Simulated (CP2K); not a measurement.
# AlCl (aluminium monochloride): MNDOD

Aim: the energy change on altering one bond length of AlCl (aluminium monochloride) at MNDOD, from 2 runs. 

Program for the calculation: CP2K 2026.2.

1 further run of the same task is left out (set aside as unsound or not needed).

## (1) Starting point

The species is AlCl (2 atoms), meant as a singlet with charge 0. SMILES: `[Al][Cl]`. Geometry: the measured bond length.

Bond lengths: Al1–Cl2 2.130 Å.

## (2) Energy and gradient at MNDOD

The input, qs.inp:

```
&GLOBAL
 PROJECT qs
 RUN_TYPE ENERGY_FORCE
 PRINT_LEVEL MEDIUM
&END

&FORCE_EVAL
 METHOD QS
 &DFT
  ! Quickstep
  &QS
   METHOD MNDOD
   EPS_DEFAULT 1.0E-10
   &SE
    &COULOMB
     CUTOFF [angstrom] 50
     RC_RANGE [angstrom] 0
    &END
    &EXCHANGE
     CUTOFF [angstrom] 50
     RC_RANGE [angstrom] 0
    &END
   &END
  &END
  ! cluster boundary conditions
  &POISSON
   PERIODIC NONE
   POISSON_SOLVER ANALYTIC
  &END
  &SCF
   SCF_GUESS ATOMIC
   EPS_SCF 1.0E-06
   MAX_SCF 150
   &DIAGONALIZATION
    ALGORITHM STANDARD
   &END
   &MIXING
    METHOD DIRECT_P_MIXING
    ALPHA 0.4
   &END
  &END
  &PRINT
   &MOMENTS
    PERIODIC F
    REFERENCE COM
    MAX_MOMENT 1
   &END
   &MO ON
    ENERGIES T
    OCCUPATION_NUMBERS T
    NDIGITS 6
    &EACH
     QS_SCF 0
    &END
    ADD_LAST NUMERIC
   &END
   &HIRSHFELD OFF
   &END
  &END
 &END
 ! structure
 &SUBSYS
  ! vacuum box
  &CELL
   ABC 10 10 12.1
   PERIODIC NONE
  &END
  &COORD
   Al     5.000000     5.000000     4.984944
   Cl     5.000000     5.000000     7.115056
  &END
 &END
 &PRINT
  &FORCES ON
  &END
 &END
&END
```

Command:

```
$ OMP_NUM_THREADS=1 cp2k.psmp -i qs.inp > qs.out 2>&1
```

Standard output:

```text
CP2K| version string:                                       CP2K version 2026.2
[...]
 GLOBAL| Method name                                                        CP2K
[...]
 GLOBAL| Run type                                                   ENERGY_FORCE
[...]
                             - Atoms:                                          2
[...]
                             - Spherical basis functions:                     18
[...]
 Number of electrons:                                                         10
[...]
     1 P_Mix/Diag. 0.40E+00    0.0     1.19162013       -10.5737521760 -1.06E+01
[...]
    15 DIIS/Diag.  0.30E-06    0.0     0.00000071       -11.5396620419 -1.82E-11
  *** SCF run converged in    15 steps ***
  Core-core repulsion energy [eV]:                            125.70508696516740
  Core Hamiltonian energy [eV]:                              -521.59544326917910
  Two-electron integral energy [eV]:                          163.76036581492659
  Electronic energy [eV]:                                    -439.71526036171588
  Total energy [eV]:                                         -314.01017339654840
  Atomic reference energy [eV]:                               313.46240138518147
  Heat of formation [kcal/mol]:                               -12.63192366992780
[...]
 SE_DIPOLE| Moment [Debye]         -0.00000000      -0.00000000       0.64664243
 SE_DIPOLE| Derivative [a.u.]       0.00000000       0.00000000       0.00000000
 ENERGY| Total FORCE_EVAL ( QS ) energy [hartree]            -11.539662041880982
 FORCES| Atomic forces [hartree/bohr]
 FORCES|   Atom     x               y               z               |f|
 FORCES|      1 -6.56263281E-17 -7.56351426E-17  7.35921387E-03   7.35921387E-03
 FORCES|      2  6.56263281E-17  7.56351426E-17 -7.35921387E-03   7.35921387E-03
 FORCES| Sum     0.00000000E+00  0.00000000E+00  0.00000000E+00
 FORCES| Total atomic force                                       0.00000000E+00
[...]
```

Run time: 0.26 s. Hardware: 1 thread of Arm Neoverse V1, shared host.

## (3) The distorted shape at the same level

The input, run.inp:

```
&GLOBAL
  PROJECT run
  RUN_TYPE ENERGY_FORCE
  PRINT_LEVEL MEDIUM
&END GLOBAL

&FORCE_EVAL
  METHOD QUICKSTEP
  &DFT
    CHARGE 0
    MULTIPLICITY 1
    # Quickstep
    &QS
      METHOD MNDOD
      EPS_DEFAULT 1.0E-10
      &SE
        &COULOMB
          CUTOFF [angstrom] 50
          RC_RANGE [angstrom] 0
        &END COULOMB
        &EXCHANGE
          CUTOFF [angstrom] 50
          RC_RANGE [angstrom] 0
        &END EXCHANGE
      &END SE
    &END QS
    # cluster boundary conditions
    &POISSON
      PERIODIC NONE
      POISSON_SOLVER ANALYTIC
    &END POISSON
    &SCF
      SCF_GUESS ATOMIC
      EPS_SCF 1.0E-06
      MAX_SCF 150
      &DIAGONALIZATION
        ALGORITHM STANDARD
      &END DIAGONALIZATION
      &MIXING
        METHOD DIRECT_P_MIXING
        ALPHA 0.4
      &END MIXING
    &END SCF
    # extra output
    &PRINT
      &MOMENTS
        PERIODIC F
        REFERENCE COM
        MAX_MOMENT 1
      &END MOMENTS
      &MO ON
        ENERGIES T
        OCCUPATION_NUMBERS T
        NDIGITS 6
        &EACH
          QS_SCF 0
        &END EACH
        ADD_LAST NUMERIC
      &END MO
      &HIRSHFELD OFF
      &END HIRSHFELD
    &END PRINT
  &END DFT
  # atoms, cell and kinds
  &SUBSYS
    # box in angstrom
    &CELL
      ABC [angstrom] 10 10 12.9
      PERIODIC NONE
    &END CELL
    &COORD
      Al     5.000000     5.000000     5.012150
      Cl     5.000000     5.000000     7.887850
    &END COORD
  &END SUBSYS
  &PRINT
    &FORCES ON
    &END FORCES
  &END PRINT
&END FORCE_EVAL
```

Command:

```
$ OMP_NUM_THREADS=1 cp2k.psmp run.inp > run.out
```

Standard output:

```text
CP2K| version string:                                       CP2K version 2026.2
[...]
 GLOBAL| Method name                                                        CP2K
[...]
 GLOBAL| Run type                                                   ENERGY_FORCE
[...]
                             - Atoms:                                          2
[...]
                             - Spherical basis functions:                     18
[...]
 Number of electrons:                                                         10
[...]
     1 P_Mix/Diag. 0.40E+00    0.0     1.24597543       -10.7445851950 -1.07E+01
[...]
    16 DIIS/Diag.  0.16E-06    0.0     0.00000039       -11.4715037836 -1.59E-11
  *** SCF run converged in    16 steps ***
  Core-core repulsion energy [eV]:                             96.43247682939374
  Core Hamiltonian energy [eV]:                              -531.94387537073032
  Two-electron integral energy [eV]:                          246.71181134545972
  Electronic energy [eV]:                                    -408.58796969800051
  Total energy [eV]:                                         -312.15549286860681
  Atomic reference energy [eV]:                               313.46240138518147
  Heat of formation [kcal/mol]:                                30.13802874621601
[...]
 SE_DIPOLE| Moment [Debye]          0.00000000       0.00000000       7.47613626
 SE_DIPOLE| Derivative [a.u.]       0.00000000       0.00000000       0.00000000
 ENERGY| Total FORCE_EVAL ( QS ) energy [hartree]            -11.471503783641634
 FORCES| Atomic forces [hartree/bohr]
 FORCES|   Atom     x               y               z               |f|
 FORCES|      1  2.95564636E-17  3.75600638E-17  5.51394008E-02   5.51394008E-02
 FORCES|      2 -2.95564636E-17 -3.75600638E-17 -5.51394008E-02   5.51394008E-02
 FORCES| Sum     0.00000000E+00  0.00000000E+00  0.00000000E+00
 FORCES| Total atomic force                                       0.00000000E+00
[...]
```

Wall time 0.26 s (1 thread of Arm Neoverse V1, shared host).

## (4) Summary of results

Level: MNDOD.

| quantity | value |
| --- | --- |
| first shape: total energy | -11.53966 Eh |
| first shape: dipole moment | 0.65 D |
| first shape: HOMO energy | -8.34 eV |
| first shape: heat of formation | -12.6 kcal/mol |
| first shape: largest force on an atom | 0.378 eV/Å |
| distorted shape: total energy | -11.47150 Eh |
| distorted shape: dipole moment | 7.48 D |
| distorted shape: HOMO energy | -9.59 eV |
| distorted shape: heat of formation at this unrelaxed shape | 30.1 kcal/mol |
| distorted shape: largest force on an atom | 2.835 eV/Å |
| energy change with the Al1–Cl2 bond stretched from 2.130 to 2.876 Å | 1.855 eV |

**Reading.** With the Al1–Cl2 bond stretched from 2.130 to 2.876 Å the energy rises by 1.85 eV (43 kcal/mol). The first shape isn't relaxed at this level, so the change isn't measured from a minimum. The largest force (first shape) is 0.38 eV/Å: the shape isn't a stationary point for this species at this level.
